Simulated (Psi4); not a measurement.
**BLYP/cc-pVDZ run of C4H4N2 (pyrazine)**

What is the energy change on altering one bond length of C4H4N2 (pyrazine) at BLYP/cc-pVDZ? 

The results are computed with Psi4 1.11.

1 further run of the same task is left out (set aside as unsound or not needed).

**1. Starting point**

The species is C4H4N2 (10 atoms), meant as a singlet with charge 0. SMILES: `c1cnccn1`. The shape is that of a PBE0-D4/def2-TZVP optimisation.

Bond lengths: C1–C2 1.388 Å, C2–N3 1.327 Å, N3–C4 1.327 Å, C4–C5 1.388 Å, C1–N6 1.327 Å, C5–N6 1.327 Å, C1–H7 1.086 Å, C2–H8 1.086 Å, C4–H9 1.086 Å, C5–H10 1.086 Å. Some angles: C1–C2–N3 122.0°, C2–C1–N6 122.0°, C2–N3–C4 116.1°, N3–C4–C5 122.0°, C4–C5–N6 122.0°, C1–N6–C5 116.1°, C1–C2–H8 120.8°, N3–C2–H8 117.2°, C2–C1–H7 120.8°, N6–C1–H7 117.2°. A long bond or contact: C2–C5 2.645 Å.

**2. A single-point energy at BLYP/cc-pVDZ**

c4h4n2.dat reads:

```
memory 1600 MB

molecule mol {
  0 1
  C
  C 1 r2
  N 2 r3 1 a3
  C 3 r4 2 a4 1 d4
  C 4 r5 3 a5 2 d5
  N 1 r6 2 a6 3 d6
  H 1 r7 6 a7 5 d7
  H 2 r8 3 a8 4 d8
  H 4 r9 3 a9 2 d9
  H 5 r10 6 a10 1 d10

  r2 = 1.388385
  r3 = 1.326633
  a3 = 121.96822
  r4 = 1.32662
  a4 = 116.06406
  d4 = 0.00648
  r5 = 1.388316
  a5 = 121.96891
  d5 = -0.00974
  r6 = 1.326647
  a6 = 121.96709
  d6 = 0.00017
  r7 = 1.086137
  a7 = 117.21522
  d7 = 179.99659
  r8 = 1.086159
  a8 = 117.21855
  d8 = -179.99679
  r9 = 1.086137
  a9 = 117.21458
  d9 = -179.99986
  r10 = 1.086169
  a10 = 117.21206
  d10 = -179.99268
  symmetry c1
  no_reorient
  no_com
}

set {
  reference            rks
  puream               true
  e_convergence        1e-09
  d_convergence        1e-08
  scf_type             pk
  dft_radial_points    99
  dft_spherical_points 590
}

e_tot, wfn = energy('blyp/cc-pVDZ', return_wfn=True)
oeprop(wfn, 'MAYER_INDICES', 'MULLIKEN_CHARGES', 'LOWDIN_CHARGES', title='BLYP')
```

Command:

```console
$ psi4 c4h4n2.dat c4h4n2.out -n 1
```

c4h4n2.out:

```text
[...]
  Running in c1 symmetry.
[...]
  Nuclear repulsion =  209.929123798568753
[...]
  Multiplicity = 1
[...]
  Nalpha       = 21
  Nbeta        = 21
[...]
    Number of basis functions: 104
[...]
   @RKS iter   1:  -263.86833107126864    1.11727e-01   7.57392e-03 DIIS/ADIIS
[...]
   @RKS iter  12:  -264.23556693096009   -5.11591e-13   7.51924e-09 DIIS
[...]
    Orbital Energies [Eh]
    ---------------------
    Doubly Occupied:
       1A    -14.033157     2A    -14.033097     3A     -9.966550
       4A     -9.966542     5A     -9.966245     6A     -9.966239
       7A     -0.897529     8A     -0.826438     9A     -0.702155
      10A     -0.590990    11A     -0.590913    12A     -0.467603
      13A     -0.461524    14A     -0.431228    15A     -0.385439
      16A     -0.380838    17A     -0.339446    18A     -0.294631
      19A     -0.252870    20A     -0.246464    21A     -0.196891
[...]
  @RKS Final Energy:  -264.23556693096009
   => Energetics <=
    Nuclear Repulsion Energy =            209.9291237985687530
    One-Electron Energy =                -771.7526633288528046
    Two-Electron Energy =                 334.5467121415006204
    DFT Exchange-Correlation Energy =     -36.9587395421766658
    Empirical Dispersion Energy =           0.0000000000000000
    VV10 Nonlocal Energy =                  0.0000000000000000
    Total Energy =                       -264.2355669309600898
[...]
 Multipole Moments:
 ------------------------------------------------------------------------------------
     Multipole            Electronic (a.u.)      Nuclear  (a.u.)        Total (a.u.)
 ------------------------------------------------------------------------------------
 L = 1.  Multiply by 2.5417464519 to convert [e a0] to [Debye]
 Dipole X            :         -0.0000697            0.0001284            0.0000586
 Dipole Y            :          0.0000109            0.0000364            0.0000474
 Dipole Z            :          0.0000527           -0.0000363            0.0000164
 Magnitude           :                                                    0.0000771
[...]
  Mulliken Charges: (a.u.)
   Center  Symbol    Alpha    Beta     Spin     Total
       1     C     2.96112  2.96112  0.00000  0.07775
       2     C     2.96113  2.96113  0.00000  0.07774
       3     N     3.54616  3.54616  0.00000 -0.09232
       4     C     2.96112  2.96112  0.00000  0.07777
       5     C     2.96113  2.96113  0.00000  0.07773
       6     N     3.54618  3.54618  0.00000 -0.09235
       7     H     0.51579  0.51579  0.00000 -0.03158
       8     H     0.51579  0.51579  0.00000 -0.03157
       9     H     0.51579  0.51579  0.00000 -0.03159
      10     H     0.51579  0.51579  0.00000 -0.03157
[...]
```

Wall time 31 s (1 thread of Intel Xeon Platinum 8488C (Sapphire Rapids), shared host); peak memory 0.75 GiB.

**3. The distorted shape, same level**

c4h4n2.json reads:

```json
{
  "schema_name": "qcschema_input",
  "schema_version": 1,
  "molecule": {
    "schema_name": "qcschema_molecule",
    "schema_version": 2,
    "symbols": ["C", "C", "N", "C", "C", "N", "H", "H", "H", "H"],
    "geometry": [0.05072025, -0.0110001, -0.03704052, -1.79214067, -0.52009231, 1.75971108, -2.68787085, 1.25813997, 3.28301931, -1.71919724, 3.55151159, 2.98822203, 0.12366368, 4.06060381, 1.1916594, 1.01958283, 2.28237153, -0.33164882, 1.60891282, -3.27413948, -2.74142569, -2.56088126, -2.41151919, 1.97060451, -2.42746659, 5.03475763, 4.21748888, 0.89240427, 5.95203069, 0.980577],
    "molecular_charge": 0,
    "molecular_multiplicity": 1,
    "fix_symmetry": "c1"
  },
  "driver": "energy",
  "model": {
    "method": "blyp",
    "basis": "cc-pVDZ"
  },
  "keywords": {
    "puream": true,
    "e_convergence": 1e-09,
    "d_convergence": 1e-08,
    "scf_type": "pk",
    "dft_radial_points": 99,
    "dft_spherical_points": 590,
    "scf_properties": ["DIPOLE", "WIBERG_LOWDIN_INDICES", "MULLIKEN_CHARGES"]
  }
}
```

Command:

```console
$ psi4 --qcschema c4h4n2.json -n 1 --memory 1600MB
```

stdout:

```text
[...]
  Running in c1 symmetry.
[...]
  Nuclear repulsion =  206.276671007437983
[...]
  Multiplicity = 1
[...]
  Nalpha       = 21
  Nbeta        = 21
[...]
    Number of basis functions: 104
[...]
   @RKS iter   1:  -263.42338291445793    3.56489e-01   8.70984e-03 ADIIS/DIIS
[...]
   @RKS iter  16:  -264.08369386547588   -2.66027e-11   6.24437e-09 DIIS
[...]
    Orbital Energies [Eh]
    ---------------------
    Doubly Occupied:
       1A    -14.070349     2A    -14.063475     3A    -10.009822
       4A     -9.995109     5A     -9.992370     6A     -9.987926
       7A     -0.922194     8A     -0.851794     9A     -0.717710
      10A     -0.612138    11A     -0.599869    12A     -0.484876
      13A     -0.480136    14A     -0.429891    15A     -0.401881
      16A     -0.382008    17A     -0.318185    18A     -0.287687
      19A     -0.263020    20A     -0.262573    21A     -0.205938
[...]
  @RKS Final Energy:  -264.08369386547588
   => Energetics <=
    Nuclear Repulsion Energy =            206.2766710074379830
    One-Electron Energy =                -763.6030951206994359
    Two-Electron Energy =                 329.9896856362653352
    DFT Exchange-Correlation Energy =     -36.7469553884797335
    Empirical Dispersion Energy =           0.0000000000000000
    VV10 Nonlocal Energy =                  0.0000000000000000
    Total Energy =                       -264.0836938654758796
[...]
 Multipole Moments:
 ------------------------------------------------------------------------------------
     Multipole            Electronic (a.u.)      Nuclear  (a.u.)        Total (a.u.)
 ------------------------------------------------------------------------------------
 L = 1.  Multiply by 2.5417464519 to convert [e a0] to [Debye]
 Dipole X            :         -0.7294681            0.4003665           -0.3291015
 Dipole Y            :          1.6701468           -0.8385779            0.8315689
 Dipole Z            :          1.3118812           -0.6951083            0.6167729
 Magnitude           :                                                    1.0863809
[...]
  Mulliken Charges: (a.u.)
   Center  Symbol    Alpha    Beta     Spin     Total
       1     C     3.01913  3.01913  0.00000 -0.03827
       2     C     2.94039  2.94039  0.00000  0.11921
       3     N     3.53843  3.53843  0.00000 -0.07687
       4     C     2.95784  2.95784  0.00000  0.08432
       5     C     2.95296  2.95296  0.00000  0.09409
       6     N     3.52395  3.52395  0.00000 -0.04791
       7     H     0.55260  0.55260  0.00000 -0.10520
       8     H     0.50185  0.50185  0.00000 -0.00371
       9     H     0.50648  0.50648  0.00000 -0.01296
      10     H     0.50635  0.50635  0.00000 -0.01270
[...]
```

The result, in JSON:

```text
{
 "driver": "energy",
 "model": {
  "method": "blyp",
  "basis": "cc-pVDZ"
 },
 "success": true,
 "return_result": -264.0836938654759,
 "properties": {
  "calcinfo_nbasis": 104,
  "calcinfo_nmo": 104,
  "calcinfo_nalpha": 21,
  "calcinfo_nbeta": 21,
  "calcinfo_natom": 10,
  "nuclear_repulsion_energy": 206.27667100743798,
  "return_energy": -264.0836938654759,
  "scf_one_electron_energy": -763.6030951206994,
  "scf_two_electron_energy": 329.98968563626534,
  "scf_xc_energy": -36.74695538847973,
  "scf_dipole_moment": [-0.32910152077965127, 0.8315688984278966, 0.6167729187820006],
  "scf_total_energy": -264.0836938654759,
  "scf_iterations": 16
 }
}
```

Wall time 38 s (1 thread of Intel Xeon Platinum 8488C (Sapphire Rapids), shared host); peak memory 0.72 GiB.

**4. Outcome**

Level: BLYP/cc-pVDZ.

| quantity | value |
| --- | --- |
| first shape: total energy | -264.23557 Eh |
| first shape: dipole moment | 0.00 D |
| first shape: HOMO energy | -5.36 eV |
| first shape: LUMO energy | -2.01 eV |
| first shape: HOMO–LUMO gap | 3.35 eV |
| distorted shape: total energy | -264.08369 Eh |
| distorted shape: dipole moment | 2.76 D |
| distorted shape: HOMO energy | -5.60 eV |
| distorted shape: LUMO energy | -3.68 eV |
| distorted shape: HOMO–LUMO gap | 1.92 eV |
| energy change with the C1–H7 bond stretched from 1.086 to 2.389 Å | 4.133 eV |

What this shows: One bond (distorted shape) is far stretched, which a spin-restricted single reference describes badly; a broken-symmetry solution may lie lower. With the C1–H7 bond stretched from 1.086 to 2.389 Å the energy rises by 4.13 eV (95 kcal/mol). The first shape isn't relaxed at this level, so the change isn't measured from a minimum. A restricted reference can't describe the breaking bond well at this length. Mulliken charges (first shape) run from -0.09 on N6 to +0.08 on C4.
